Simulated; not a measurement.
Program: an electronic-structure code.

Input:

```yaml
crystal:
  periodic: [false, false, false]
  atoms:
    - { symbol: B, position_ang: [-0.722509, 0.111374, -0.532499] }
    - { symbol: C, position_ang: [0.531302, -0.077851, 0.362183] }
    - { symbol: F, position_ang: [0.682325, -1.349014, 0.917998] }
    - { symbol: H, position_ang: [-1.504904, -0.771589, -0.726031] }
    - { symbol: H, position_ang: [-0.884957, 1.189663, -1.031659] }
    - { symbol: H, position_ang: [0.517952, 0.665566, 1.181493] }
    - { symbol: H, position_ang: [-0.572509, 0.211374, -0.532499] }
basis:
  gaussian: { orbitals: "6-31G*" }
hamiltonian:
  xc: r2scan
  dispersion: d4
neb:
  order_check: false
  images: 4
  f_tol: 0.03
  max_iterations: 8
  initial_path: idpp
  climbing: false
  final_atoms:
    - { symbol: B, position_ang: [-0.72245727, 0.11124349, -0.53271198] }
    - { symbol: C, position_ang: [0.5307838, -0.07774114, 0.36270924] }
    - { symbol: F, position_ang: [0.68638162, -1.35121262, 0.91226372] }
    - { symbol: H, position_ang: [-0.8901352, 1.19293314, -1.02299763] }
    - { symbol: H, position_ang: [-1.49914614, -0.77460192, -0.73579214] }
    - { symbol: H, position_ang: [0.51470622, 0.66136726, 1.18564177] }
    - { symbol: H, position_ang: [1.44116697, 0.1701118, -0.21491198] }
```

Run as:

```bash
$ dft run input.yaml --threads 1 --pin off --max-ram 2048MiB --backend cpu --events-out ev --progress --plain --runs-dir out
```

Task: What happens when this is run, and what is wrong with the input?

Result: The last atom was typed 0.18 Å from the first. The program accepted the input, but its numbers aren't properties of this system. The run ended unconverged.

```
WARN: NEB end point (image 0): max|allowed force component| = 1.381e3 eV/Å (the criterion of neb.relax_end_points is 1.000e-2). That is over neb.f_tol: it is no minimum, so the barrier can be far off. Relax it first
NEB end point (image 5): max|allowed force component| = 9.839e-3 eV/Å (the criterion of neb.relax_end_points is 1.000e-2)
NEB iter   1: max|band force component| = 8.371e1 eV/Å  barrier→ = 0.0000 eV  barrier← = 199.1486 eV  Δτ_max = 0.1970 Å  (169 SCF iters)
NEB iter   2: max|band force component| = 1.307e1 eV/Å  barrier→ = 0.0000 eV  barrier← = 199.1486 eV  Δτ_max = 0.1960 Å  (139 SCF iters)
NEB iter   3: max|band force component| = 8.750e0 eV/Å  barrier→ = 0.0000 eV  barrier← = 199.1486 eV  Δτ_max = 0.1990 Å  (112 SCF iters)
NEB iter   4: max|band force component| = 5.289e0 eV/Å  barrier→ = 0.0000 eV  barrier← = 199.1486 eV  Δτ_max = 0.1986 Å  (125 SCF iters)
NEB iter   5: max|band force component| = 4.483e0 eV/Å  barrier→ = 0.0000 eV  barrier← = 199.1486 eV  Δτ_max = 0.1968 Å  (124 SCF iters)
NEB iter   6: max|band force component| = 2.517e0 eV/Å  barrier→ = 0.0000 eV  barrier← = 199.1486 eV  Δτ_max = 0.1400 Å  (125 SCF iters)
NEB iter   7: max|band force component| = 1.358e0 eV/Å  barrier→ = 0.0000 eV  barrier← = 199.1486 eV  Δτ_max = 0.1924 Å  (118 SCF iters)
NEB iter   8: max|band force component| = 1.411e0 eV/Å  barrier→ = 0.0000 eV  barrier← = 199.1486 eV  Δτ_max = 0.0948 Å  (117 SCF iters)
Error: NEB band did not converge after 8 iterations: max|band force component| = 1.41e0 eV/Å (threshold 3.0e-2); raise `neb.max_iterations` in a new run, which can start from the last band evaluated (`neb.initial_path`, with `crystal.atoms` and `neb.final_atoms` set to its first and last images), …
```

Run time: the r2SCAN-D4/6-31G* path search behind this (7 atoms in its input) lasted 27 s of wall time on one thread of Intel Xeon 6975P-C (Granite Rapids), with a peak memory of 0.11 GiB. The host was shared, so the time is rough. The program was a development build.
